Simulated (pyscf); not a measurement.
•HAs–AsH₂ + hydrogen (H₂) + silyl (SiH₃•) -> H₂As–AsH₂ + silane (SiH₄), in which H₂ is split between As and Si on a closed-shell path that starts from an As–Si adduct of the two radicals, the reverse of an H₂ elimination (singlet surface; H–H broken, As–H, H–Si formed). Single points on ωB97X-D3(BJ)/def2-SVP structures (PySCF, gas phase). Energies in kJ/mol from the separated reactants.

Small-basis levels: PySCF, no dispersion term, spherical d functions. Open shells are spin-unrestricted. 

**Question.** In single points HF/3-21G puts the saddle at 147.4 kJ/mol and the reaction energy at -161.4 kJ/mol. Should these be trusted to within a few kcal/mol? Compare with ωB97M-D3(BJ)/def2-TZVP.

**Answer.** ωB97M-D3(BJ)/def2-TZVP gives ΔE‡ = -54.2 kJ/mol and ΔE = -272.1 kJ/mol. HF/3-21G lies 201.6 kJ/mol over it in the barrier and 110.7 kJ/mol over it in the reaction energy, so on this step it does not hold to within 12.6 kJ/mol. ωB97M-D3(BJ)/def2-TZVP has limits of its own. On the reactant side the descent ends in an adduct with a As–Si contact (not fully relaxed), 176.2 kJ/mol under the separated species and 94.4 kJ/mol under the saddle at ωB97X-D3(BJ)/def2-TZVP. At ωB97M-D3(BJ) the saddle lies under the separated reactants, since the path starts from this As–Si adduct (located at ωB97X-D3(BJ) alone) and not from the free radicals, so the negative value is no activation barrier. At ωB97X-D3(BJ)/def2-TZVP the barrier from the zero used here is -81.7 kJ/mol. This is the saddle that the search found; another between the same sides may lie lower. In the def2 sets elements up to Kr have no core potential.
